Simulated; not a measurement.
Job for the program: U-CCSD(T)/6-31G on P2, a point of a bond scan (R = 3.779 Å).

Input:
```yaml
crystal:
  periodic: [false, false, false]
  atoms:
    - {symbol: P, position_ang: [-0.00000000, -0.00000000, -0.94474718]}
    - {symbol: P, position_ang: [0.00000000, 0.00000000, 2.83424154]}
basis:
  gaussian:
    orbitals: 6-31G
correlation: {method: ccsd_t, electrons: outside_noble_gas}
scf: {omitted_lower_state_checks: [cluster_reference]}
magnetization: {spin_polarized: true, initial_magnetization: 0}
```

What total energy does the run end on?

-681.4118 hartree (reference determinant -681.3781, T1 diagnostic 0.011). Its determinant has ⟨S²⟩ = 2.96, a mixture of spin states.
